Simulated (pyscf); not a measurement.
PySCF, gas phase, ωB97X-D3(BJ)/def2-SVP geometries.

Task: Estimate the classical barrier height and the reaction energy of H₂N–Cr(=O)(=O)–Cl (SMILES [NH2][Cr](=[O])(=[O])[Cl]) + HCl (SMILES Cl) → O=Cr(=O)(Cl)–Cl (SMILES [O]=[Cr](=[O])([Cl])[Cl]) + NH₃ (SMILES N) at ωB97M-D3(BJ)/def2-TZVP. The step runs on the singlet surface, breaks Cr–N, Cl–H and forms Cl–Cr, H–N; take the separated reactants as zero.

Result: ΔE‡ = 63.9 kJ/mol, ΔE = -22.5 kJ/mol. Zero-point energy shifts the barrier by +1.0 kJ/mol. It is a four-centre exchange, with an imaginary mode of 843i cm⁻¹. On the reactant side the descent ends in a complex (not fully relaxed), 21.5 kJ/mol under the separated species and 76.1 kJ/mol under the saddle at ωB97X-D3(BJ)/def2-TZVP. On the product side the descent ends in an adduct with a Cr–N contact, 48.8 kJ/mol under the separated species and 133.8 kJ/mol under the saddle at ωB97X-D3(BJ)/def2-TZVP. What is counted as broken (Cr–N) persists as a longer contact in the product adduct; parting that adduct is a step of its own. At ωB97X-D3(BJ) the barrier from the zero used here is 54.6 kJ/mol. This is the saddle that the search found; another between the same sides may lie lower.
